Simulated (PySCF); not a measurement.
Gas-phase reaction: 2 C₄H₆ (butadiene) + 2 O ⇌ CH₃COOH + 2 C₃H₄ (propyne)

Computed with PySCF and rigid-rotor harmonic-oscillator thermochemistry at 1 bar. 'Table' is the NASA 1993 thermochemical table (part measured, part estimated). † marks an energy on the PBE0/def2-TZVP geometry and frequencies; other levels use their own. MP2 freezes the core. Open shells (unrestricted): O (multiplicity 3); the rest are closed-shell singlets. Spin-orbit splitting is ignored; it lowers the true energy and changes the entropy of O. B3LYP is the form with VWN-RPA correlation. MP2 isn't extrapolated to the basis-set limit.

```tsv
level	ΔH°(298 K), kJ
table	-781.6
B3LYP/def2-TZVP†	___
HF/def2-TZVP†	-361.5
M06-2X/def2-TZVP†	-794.7
MP2/def2-SVP†	___
MP2/def2-TZVPP†	-830.6
PBE0/def2-SVP†	___
PBE0/def2-TZVP	___
```

Some entries are withheld; supply them.


- B3LYP/def2-TZVP†, ΔH°(298 K), kJ: -759.1
- MP2/def2-SVP†, ΔH°(298 K), kJ: -787.2
- PBE0/def2-SVP†, ΔH°(298 K), kJ: -763.5
- PBE0/def2-TZVP, ΔH°(298 K), kJ: -757.8
